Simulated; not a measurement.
**Nudged elastic band run: ClH5OSi**

Input file:

```yaml
crystal:
  periodic: [false, false, false]
  atoms:
    - { symbol: Si, position_ang: [0.50093, 0.043241, -0.094839] }
    - { symbol: Cl, position_ang: [0.360939, -0.082739, 1.997556] }
    - { symbol: H, position_ang: [1.953014, 0.147683, -0.402533] }
    - { symbol: H, position_ang: [-0.227519, 1.25986, -0.529697] }
    - { symbol: H, position_ang: [-0.072187, -1.200612, -0.666197] }
    - { symbol: O, position_ang: [-2.674801, -0.023175, 0.755313] }
    - { symbol: H, position_ang: [-3.367901, -0.68014, 0.861212] }
    - { symbol: H, position_ang: [-2.129474, -0.093817, 1.546884] }
basis:
  gaussian: { orbitals: def2-SVPD }
hamiltonian:
  xc: pbe0
neb:
  order_check: false
  images: 9
  f_tol: 0.03
  max_iterations: 60
  final_atoms:
    - { symbol: Si, position_ang: [-0.09052051, -0.13455985, -0.55089174] }
    - { symbol: Cl, position_ang: [-1.79415475, 1.05738395, 3.2387665] }
    - { symbol: H, position_ang: [1.01433781, -1.13526776, -0.57610136] }
    - { symbol: H, position_ang: [0.41004952, 1.2111177, -0.17584182] }
    - { symbol: H, position_ang: [-0.77088626, -0.11062257, -1.87731851] }
    - { symbol: O, position_ang: [-1.20706146, -0.53108365, 0.66279615] }
    - { symbol: H, position_ang: [-1.67261145, -1.36948093, 0.60852495] }
    - { symbol: H, position_ang: [-1.5461519, 0.3828141, 2.13776483] }
  initial_path:
    images:
      - { positions_ang: [[0.50093, 0.043241, -0.094839], [0.360939, -0.082739, 1.997556], [1.953014, 0.147683, -0.402533], [-0.227519, 1.25986, -0.529697], [-0.072187, -1.200612, -0.666197], [-2.674801, -0.023175, 0.755313], [-3.367901, -0.68014, 0.861212], [-2.129474, -0.093817, 1.546884]] }
      - { positions_ang: [[0.4013885, 0.03571569, -0.07459694], [0.2856214, -0.07100319, 2.09526919], [1.8391476, 0.12060157, -0.41588485], [-0.31833448, 1.24835301, -0.51791131], [-0.1937334, -1.19655038, -0.63281119], [-2.51593545, -0.01914144, 0.72750951], [-3.17847415, -0.66934404, 0.69564346], [-1.97667902, -0.07833022, 1.59048113]] }
      - { positions_ang: [[0.30184699, 0.02819037, -0.05435488], [0.2103038, -0.05926737, 2.19298238], [1.7252812, 0.09352014, -0.4292367], [-0.40914996, 1.23684602, -0.50612563], [-0.31527981, -1.19248876, -0.59942538], [-2.3570699, -0.01510788, 0.69970602], [-2.9890473, -0.65854808, 0.53007491], [-1.82388403, -0.06284344, 1.63407826]] }
      - { positions_ang: [[0.20230549, 0.02066506, -0.03411282], [0.13498621, -0.04753156, 2.29069558], [1.6114148, 0.06643871, -0.44258855], [-0.49996544, 1.22533904, -0.49433994], [-0.43682621, -1.18842715, -0.56603957], [-2.19820434, -0.01107432, 0.67190253], [-2.79962045, -0.64775212, 0.36450637], [-1.67108905, -0.04735667, 1.6776754]] }
      - { positions_ang: [[0.10276399, 0.01313975, -0.01387075], [0.05966861, -0.03579574, 2.38840877], [1.4975484, 0.03935728, -0.4559404], [-0.59078093, 1.21383205, -0.48255425], [-0.55837261, -1.18436553, -0.53265376], [-2.03933879, -0.00704076, 0.64409904], [-2.6101936, -0.63695616, 0.19893782], [-1.51829407, -0.03186989, 1.72127253]] }
      - { positions_ang: [[0.00322248, 0.00561444, 0.00637131], [-0.01564899, -0.02405993, 2.48612196], [1.383682, 0.01227585, -0.46929225], [-0.68159641, 1.20232506, -0.47076857], [-0.67991902, -1.18030391, -0.49926794], [-1.88047324, -0.0030072, 0.61629555], [-2.42076675, -0.6261602, 0.03336928], [-1.36549908, -0.01638311, 1.76486966]] }
      - { positions_ang: [[-0.01552611, -0.02242042, -0.1050813], [-0.37135014, 0.19222884, 2.63665087], [1.30981316, -0.21723287, -0.49065407], [-0.46326722, 1.20408359, -0.41178322], [-0.69811247, -0.96636764, -0.77487806], [-1.74579088, -0.10862249, 0.62559567], [-2.27113569, -0.77482435, 0.14840041], [-1.40162965, 0.06345633, 1.8394487]] }
      - { positions_ang: [[-0.03427471, -0.05045528, -0.21653391], [-0.7270513, 0.40851762, 2.78717978], [1.23594433, -0.44674159, -0.51201589], [-0.24493804, 1.20584212, -0.35279787], [-0.71630591, -0.75243137, -1.05048817], [-1.61110852, -0.21423778, 0.63489579], [-2.12150463, -0.92348849, 0.26343155], [-1.43776021, 0.14329577, 1.91402773]] }
      - { positions_ang: [[-0.05302331, -0.07849013, -0.32798652], [-1.08275245, 0.6248064, 2.93770869], [1.16207549, -0.67625031, -0.53337772], [-0.02660885, 1.20760065, -0.29381252], [-0.73449936, -0.5384951, -1.32609829], [-1.47642617, -0.31985307, 0.64419591], [-1.97187357, -1.07215264, 0.37846268], [-1.47389077, 0.22313521, 1.98860676]] }
      - { positions_ang: [[-0.07177191, -0.10652499, -0.43943913], [-1.4384536, 0.84109517, 3.08823759], [1.08820665, -0.90575904, -0.55473954], [0.19172033, 1.20935918, -0.23482717], [-0.75269281, -0.32455883, -1.6017084], [-1.34174381, -0.42546836, 0.65349603], [-1.82224251, -1.22081678, 0.49349382], [-1.51002134, 0.30297465, 2.06318579]] }
      - { positions_ang: [[-0.09052051, -0.13455985, -0.55089174], [-1.79415475, 1.05738395, 3.2387665], [1.01433781, -1.13526776, -0.57610136], [0.41004952, 1.2111177, -0.17584182], [-0.77088626, -0.11062257, -1.87731851], [-1.20706146, -0.53108365, 0.66279615], [-1.67261145, -1.36948093, 0.60852495], [-1.5461519, 0.3828141, 2.13776483]] }
```

Launched with:

```bash
$ dft run input.yaml --threads 4 --pin off --max-ram 5120MiB --backend cpu --events-out ev --progress --plain --runs-dir out
```

Output, in part (warnings, iteration lines, the closing report on the highest movable image, with atoms numbered from 0):

```
NEB end point (image 0): max|allowed force component| = 1.716e-2 eV/Å (the criterion of neb.relax_end_points is 1.000e-2)
NEB end point (image 10): max|allowed force component| = 1.169e-2 eV/Å (the criterion of neb.relax_end_points is 1.000e-2)
NEB iter   1: max|band force component| = 1.069e1 eV/Å  barrier→ = 4.3957 eV  barrier← = 4.2797 eV  Δτ_max = 0.2000 Å  (268 SCF iters)
NEB iter   2: max|band force component| = 3.632e0 eV/Å  barrier→ = 2.1164 eV  barrier← = 2.0003 eV  Δτ_max = 0.2000 Å  (250 SCF iters)
NEB iter   3: max|band force component| = 5.458e0 eV/Å  barrier→ = 1.3823 eV  barrier← = 1.2663 eV  Δτ_max = 0.1008 Å  (240 SCF iters)
NEB iter   4: max|band force component| = 1.128e0 eV/Å  barrier→ = 1.2435 eV  barrier← = 1.1274 eV  Δτ_max = 0.1976 Å  (234 SCF iters)
NEB iter   5: max|band force component| = 1.781e0 eV/Å  barrier→ = 1.2181 eV  barrier← = 1.1021 eV  Δτ_max = 0.1019 Å  (237 SCF iters)
NEB iter   6: max|band force component| = 1.072e0 eV/Å  barrier→ = 1.1696 eV  barrier← = 1.0536 eV  Δτ_max = 0.1004 Å  (231 SCF iters)
NEB iter   7: max|band force component| = 6.786e-1 eV/Å  barrier→ = 1.0287 eV  barrier← = 0.9126 eV  Δτ_max = 0.0988 Å  (233 SCF iters)
NEB iter   8: max|band force component| = 6.056e-1 eV/Å  barrier→ = 0.9881 eV  barrier← = 0.8721 eV  Δτ_max = 0.1006 Å  (225 SCF iters)
NEB iter   9: max|band force component| = 6.100e-1 eV/Å  barrier→ = 0.9685 eV  barrier← = 0.8525 eV  Δτ_max = 0.0500 Å  (218 SCF iters)
NEB iter  10: max|band force component| = 4.302e-1 eV/Å  barrier→ = 0.9544 eV  barrier← = 0.8383 eV  CI = image 4  Δτ_max = 0.0499 Å  (209 SCF iters)
NEB iter  11: max|band force component| = 2.284e-1 eV/Å  barrier→ = 0.9396 eV  barrier← = 0.8236 eV  CI = image 4  Δτ_max = 0.1011 Å  (215 SCF iters)
NEB iter  12: max|band force component| = 1.777e-1 eV/Å  barrier→ = 0.9235 eV  barrier← = 0.8074 eV  CI = image 4  Δτ_max = 0.1004 Å  (215 SCF iters)
NEB iter  13: max|band force component| = 1.825e-1 eV/Å  barrier→ = 0.9093 eV  barrier← = 0.7933 eV  CI = image 4  Δτ_max = 0.0503 Å  (209 SCF iters)
NEB iter  14: max|band force component| = 1.001e-1 eV/Å  barrier→ = 0.9031 eV  barrier← = 0.7871 eV  CI = image 4  Δτ_max = 0.0501 Å  (207 SCF iters)
NEB iter  15: max|band force component| = 7.976e-2 eV/Å  barrier→ = 0.8999 eV  barrier← = 0.7839 eV  CI = image 4  Δτ_max = 0.0498 Å  (208 SCF iters)
NEB iter  16: max|band force component| = 1.100e-1 eV/Å  barrier→ = 0.8997 eV  barrier← = 0.7837 eV  CI = image 4  Δτ_max = 0.0250 Å  (213 SCF iters)
NEB iter  17: max|band force component| = 5.572e-2 eV/Å  barrier→ = 0.8997 eV  barrier← = 0.7837 eV  CI = image 4  Δτ_max = 0.0499 Å  (213 SCF iters)
NEB iter  18: max|band force component| = 5.566e-2 eV/Å  barrier→ = 0.8997 eV  barrier← = 0.7837 eV  CI = image 4  Δτ_max = 0.0499 Å  (215 SCF iters)
NEB iter  19: max|band force component| = 5.026e-2 eV/Å  barrier→ = 0.8998 eV  barrier← = 0.7837 eV  CI = image 4  Δτ_max = 0.0499 Å  (215 SCF iters)
NEB iter  20: max|band force component| = 5.445e-2 eV/Å  barrier→ = 0.8998 eV  barrier← = 0.7838 eV  CI = image 4  Δτ_max = 0.0499 Å  (205 SCF iters)
NEB iter  21: max|band force component| = 5.816e-2 eV/Å  barrier→ = 0.8998 eV  barrier← = 0.7838 eV  CI = image 4  Δτ_max = 0.0250 Å  (210 SCF iters)
NEB iter  22: max|band force component| = 4.624e-2 eV/Å  barrier→ = 0.8998 eV  barrier← = 0.7838 eV  CI = image 4  Δτ_max = 0.0250 Å  (190 SCF iters)
NEB iter  23: max|band force component| = 2.682e-2 eV/Å  barrier→ = 0.8998 eV  barrier← = 0.7838 eV  CI = image 4  Δτ_max = 0.0000 Å  (419 SCF iters)
Total energy: -22511.74920635 eV, -827.2915243216 hartree
Atom 0 at    -0.193803     0.083732    -0.123577 Å, force    -0.001464    -0.000388     0.000259 eV/Å
Atom 1 at     0.038990     0.794364     2.248693 Å, force     0.000459    -0.000048    -0.000699 eV/Å
Atom 2 at     1.011466    -0.741380     0.132686 Å, force     0.000296    -0.000485     0.000594 eV/Å
Atom 3 at    -0.074622     1.511795    -0.492833 Å, force     0.000922     0.000490    -0.000033 eV/Å
Atom 4 at    -0.794072    -0.566747    -1.351354 Å, force     0.000142     0.000078    -0.000813 eV/Å
Atom 5 at    -1.811301    -0.356300     0.756822 Å, force    -0.001349     0.008275    -0.007400 eV/Å
Atom 6 at    -2.251667    -1.198205     0.580270 Å, force     0.002694    -0.002726     0.005296 eV/Å
Atom 7 at    -1.581991    -0.156958     1.716992 Å, force    -0.001699    -0.005196     0.002796 eV/Å
Dipole moment:    -0.618034    -0.606808    -0.411246 e Å
```

The run converged. A vibrational analysis at the climbing image gives one clearly imaginary mode, 156i cm⁻¹: a first-order saddle point. The orbitals stay closed-shell, which can raise the energy where a bond breaks towards radicals; this wasn't checked here.

Final band (atoms are numbered from 1 in the order of the input):

```csv
image,path coordinate (Å),energy (kcal/mol),Si1–Cl2 (Å),O6–H8 (Å),Si1–O6 (Å)
0,0.00,0.0,2.10,0.96,3.29
1,0.89,0.5,2.10,0.96,3.48
2,1.78,2.7,2.10,0.96,3.29
3,2.67,16.1,2.18,0.97,2.52
4,3.57,20.7,2.49,1.01,1.89
5,4.15,15.2,2.85,1.30,1.77
6,4.73,5.1,3.37,1.67,1.71
7,5.32,3.3,3.86,1.77,1.70
8,5.90,2.9,4.16,1.77,1.70
9,6.49,2.7,4.29,1.77,1.70
10,7.07,2.7,4.32,1.77,1.70
```

Time of the run: 4.1 min on 4 threads of Arm Neoverse V2 (shared host), peak memory 0.25 GiB.
